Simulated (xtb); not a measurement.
xtb input (GFN1-xTB):

```bash
xtb mol.xyz --gfn 1 --sp --chrg 0 --uhf 2
```
mol.xyz:
```
2

Si    -0.00000000    -0.00000000    -0.57233761
O      0.00000000     0.00000000     1.00159081
```

End of the output:

```
         :::::::::::::::::::::::::::::::::::::::::::::::::::::
         ::                     SUMMARY                     ::
         :::::::::::::::::::::::::::::::::::::::::::::::::::::
         :: total energy              -6.403664022029 Eh    ::
         :: gradient norm              0.036308363583 Eh/a0 ::
         :: HOMO-LUMO gap              0.000000000000 eV    ::
         ::.................................................::
         :: SCC energy                -6.428388027587 Eh    ::
         :: -> electrostatic           0.034382623127 Eh    ::
         :: repulsion energy           0.024952375244 Eh    ::
         :: dispersion energy         -0.000228369685 Eh    ::
         :: halogen bond corr.         0.000000000000 Eh    ::
         :: add. restraining           0.000000000000 Eh    ::
         :: total charge               0.000000000000 e     ::
         :::::::::::::::::::::::::::::::::::::::::::::::::::::

           -------------------------------------------------
          |                Property Printout                |
           -------------------------------------------------

    * Orbital Energies and Occupations

         #    Occupation            Energy/Eh            Energy/eV
      -------------------------------------------------------------
         1        2.0000           -0.7339204             -19.9710
         2        2.0000           -0.5665466             -15.4165
         3        2.0000           -0.5268852             -14.3373
         4        2.0000           -0.5268852             -14.3373
         5        1.0000           -0.4517827             -12.2936
         6        0.5000           -0.2606852              -7.0936 (HOMO)
         7        0.5000           -0.2606852              -7.0936 (LUMO)
         8                         -0.1525592              -4.1513
         9                         -0.0963876              -2.6228
        10                         -0.0963876              -2.6228
        11                          0.0824534               2.2437
        12                          0.0824534               2.2437
        13                          0.9968754              27.1264
      -------------------------------------------------------------
                  HL-Gap            0.0000000 Eh            0.0000 eV
             Fermi-level           -0.3750096 Eh          -10.2045 eV

  Mulliken/CM5 charges         n(s)   n(p)   n(d)
Note: The following floating-point exceptions are signalling: IEEE_DENORMAL
normal termination of xtb
     1Si    0.40867  0.41067   1.433  1.542  0.616
     2O    -0.40867 -0.41067   1.725  4.684  0.000

Wiberg/Mayer (AO) data.
largest (>0.10) Wiberg bond orders for each atom

 ---------------------------------------------------------------------------
     #   Z sym  total        # sym  WBO       # sym  WBO       # sym  WBO
 ---------------------------------------------------------------------------
     1  14 Si   2.211 --     2 O    2.211
     2   8 O    2.211 --     1 Si   2.211
 ---------------------------------------------------------------------------

Topologies differ in total number of bonds
Writing topology from bond orders to xtbtopo.mol

 dipole moment from electron density (au)
     X       Y       Z
  -0.0000  -0.0000  -1.9856  total (Debye):    5.047

           -------------------------------------------------
          | TOTAL ENERGY               -6.403664022029 Eh   |
          | GRADIENT NORM               0.036308363583 Eh/α |
          | HOMO-LUMO GAP               0.000000000000 eV   |
           -------------------------------------------------

------------------------------------------------------------------------
------------------------------------------------------------------------
 total:
 SCF:
```
